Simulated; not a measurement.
Stretching the N1–N2 bond in N2 (multiplicity 1 held). Energies count from the point at 1.091 Å.


Active spaces are followed from rest. Curves can end on different states.

Correlated levels freeze the cores.

Programs: an electronic-structure code (Gaussian orbitals). Values without a source in brackets are computed.

**Question.** Give the energy at R = 4.364 Å at the level CASSCF(10,8)/cc-pVTZ.

**Answer.** 883 kJ/mol

**Question.** Estimate the energy at R = 4.364 Å that FIC-MRCISD+Q on CASSCF(10,8)/cc-pVTZ returns for this input.

**Answer.** 903 kJ/mol

The program is a first-principles code.
